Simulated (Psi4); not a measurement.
# CH2AlN (SMILES N#[C][AlH2]): MP2/def2-TZVPD (density fitting, density fitting for correlation, sweep point 4)

What is the vertical electron affinity of CH2AlN at MP2/def2-TZVPD (density fitting, density fitting for correlation, sweep point 4)? 

The calculation is run with Psi4 1.11.

## Step 1: The structure to begin with

CH2AlN has 5 atoms, charge 0, and is taken as a singlet. As SMILES, `N#[C][AlH2]`. Geometry: relaxed at PBE0-D4/def2-TZVP.

Bond lengths: N1–C2 1.154 Å, C2–Al3 1.938 Å, Al3–H4 1.573 Å, Al3–H5 1.572 Å. Angles: N1–C2–Al3 180.0°, C2–Al3–H4 117.0°, C2–Al3–H5 117.0°, H4–Al3–H5 126.1°.

## Step 2: The energy at MP2/def2-TZVPD (density fitting, density fitting for correlation, sweep point 4)

The input, ch2aln.dat:

```
memory 1600 mb

molecule system {
  N      2.61216842    -2.54357136     2.63465616
  C      1.34964240    -1.31902883     1.34510706
  Al    -0.76949648     0.73699319    -0.82127497
  H     -3.07968667    -0.61019257    -2.11687120
  H     -0.01833034     3.59652676    -1.11985170
  units bohr
  symmetry c1
}

set reference rhf
set puream true
set scf_type df
set num_frozen_docc 7

E = energy('mp2/def2-TZVPD')
```

Started as:

```bash
$ psi4 -n 1 ch2aln.dat ch2aln.out
```

ch2aln.out:

```text
[...]
  Running in c1 symmetry.
[...]
  Nuclear repulsion =   69.014155664648129
[...]
  Multiplicity = 1
[...]
  Nalpha       = 14
  Nbeta        = 14
[...]
    Number of basis functions: 135
[...]
   @DF-RHF iter   1:  -335.38532318745985   -1.24596e+00   2.37051e-03 DIIS/ADIIS
[...]
   @DF-RHF iter  11:  -335.43800763606555   -1.48191e-10   9.93139e-09 DIIS
[...]
    Orbital Energies [Eh]
    ---------------------
    Doubly Occupied:
       1A    -58.518999     2A    -15.580736     3A    -11.243519
       4A     -4.934351     5A     -3.249850     6A     -3.247819
       7A     -3.246867     8A     -1.215348     9A     -0.699078
      10A     -0.573154    11A     -0.514046    12A     -0.488963
      13A     -0.476580    14A     -0.455217
[...]
  @DF-RHF Final Energy:  -335.43800763606555
   => Energetics <=
    Nuclear Repulsion Energy =             69.0141556646481291
    One-Electron Energy =                -600.0152744096085371
    Two-Electron Energy =                 195.5631111088948728
    Total Energy =                       -335.4380076360655494
[...]
 Multipole Moments:
 ------------------------------------------------------------------------------------
     Multipole            Electronic (a.u.)      Nuclear  (a.u.)        Total (a.u.)
 ------------------------------------------------------------------------------------
 L = 1.  Multiply by 2.5417464519 to convert [e a0] to [Debye]
 Dipole X            :          0.5968488           -1.4258200           -0.8289712
 Dipole Y            :         -0.5789087            1.3831863            0.8042776
 Dipole Z            :          0.6106930           -1.4576532           -0.8469601
 Magnitude           :                                                    1.4322700
[...]
```

It took 3.6 s on 1 thread of Intel Xeon Platinum 8259CL at 2.50GHz (Skylake/Cascade Lake), shared host; peak memory 0.25 GiB.

## Step 3: The doublet anion

The input, calc.dat:

```
memory 1600 mb

molecule m {
  -1 2
  N      2.61216842    -2.54357136     2.63465616
  C      1.34964240    -1.31902883     1.34510706
  Al    -0.76949648     0.73699319    -0.82127497
  H     -3.07968667    -0.61019257    -2.11687120
  H     -0.01833034     3.59652676    -1.11985170
  units au
  symmetry c1
}

set {
  reference       uhf
  puream          true
  scf_type        df
  num_frozen_docc 7
  maxiter         150
}

e, wfn = energy("mp2/def2-TZVPD", return_wfn=True)
print_variables()
```

Started as:

```bash
$ psi4 -n 1 calc.dat calc.out
```

calc.out:

```text
[...]
  Running in c1 symmetry.
[...]
  Nuclear repulsion =   69.014155664648129
[...]
  Multiplicity = 2
[...]
  Nalpha       = 15
  Nbeta        = 14
[...]
    Number of basis functions: 135
[...]
   @DF-UHF iter   1:  -335.29504404072435   -1.15568e+00   3.37555e-03 ADIIS/DIIS
[...]
   @DF-UHF iter  20:  -335.44585883011126   -1.25056e-11   5.08116e-09 DIIS
[...]
   @S^2 Observed:                7.958753396E-01
[...]
    Orbital Energies [Eh]
    ---------------------
    Alpha Occupied:
       1A    -58.266834     2A    -15.384663     3A    -11.056958
       4A     -4.685284     5A     -3.005718     6A     -2.999177
       7A     -2.998312     8A     -1.036243     9A     -0.498639
      10A     -0.389545    11A     -0.315141    12A     -0.305632
      13A     -0.301890    14A     -0.244197    15A     -0.024601
    Alpha Virtual:
      16A      0.164881    17A      0.206077    18A      0.226693
      19A      0.241909    20A      0.250900    21A      0.252635
      22A      0.260534    23A      0.286256    24A      0.315556
      25A      0.327074    26A      0.331786    27A      0.349041
[...]
  @DF-UHF Final Energy:  -335.44585883011126
   => Energetics <=
    Nuclear Repulsion Energy =             69.0141556646481291
    One-Electron Energy =                -606.0210734015058733
    Two-Electron Energy =                 201.5610589067464957
    Total Energy =                       -335.4458588301112627
  UHF NO Occupations:
  HONO-2 :   13  A 1.9940233
  HONO-1 :   14  A 1.9886058
[...]
 Multipole Moments:
 ------------------------------------------------------------------------------------
     Multipole            Electronic (a.u.)      Nuclear  (a.u.)        Total (a.u.)
 ------------------------------------------------------------------------------------
 L = 1.  Multiply by 2.5417464519 to convert [e a0] to [Debye]
 Dipole X            :          1.5740895           -1.4258200            0.1482695
 Dipole Y            :         -1.5268129            1.3831863           -0.1436266
 Dipole Z            :          1.6087651           -1.4576532            0.1511120
 Magnitude           :                                                    0.2558267
[...]
```

It took 4.2 s on 1 thread of Intel Xeon Platinum 8259CL at 2.50GHz (Skylake/Cascade Lake), shared host; peak memory 0.25 GiB.

## Step 4: Summary of results

At MP2/def2-TZVPD (density fitting, density fitting for correlation, sweep point 4), 7 core orbitals frozen:

```
                                                                 quantity          value
                                             singlet CH2AlN: total energy  -335.84576 Eh
                      singlet CH2AlN: HOMO energy (Hartree–Fock orbitals)      -12.39 eV
                      singlet CH2AlN: LUMO energy (Hartree–Fock orbitals)        0.21 eV
                    singlet CH2AlN: HOMO–LUMO gap (Hartree–Fock orbitals)       12.59 eV
              singlet CH2AlN: correlation energy (7 core orbitals frozen)     -407.8 mEh
                                              doublet anion: total energy  -335.86426 Eh
doublet anion: HOMO energy (Hartree–Fock orbitals) (highest over α and β)       -0.67 eV
 doublet anion: LUMO energy (Hartree–Fock orbitals) (lowest over α and β)        4.49 eV
               doublet anion: correlation energy (7 core orbitals frozen)     -418.4 mEh
                         doublet anion: ⟨S²⟩ of the reference determinant          0.796
                        vertical electron affinity (to the doublet anion)       0.504 eV
```

What this shows: At fixed nuclei the extra electron is bound by 0.50 eV (11.6 kcal/mol).
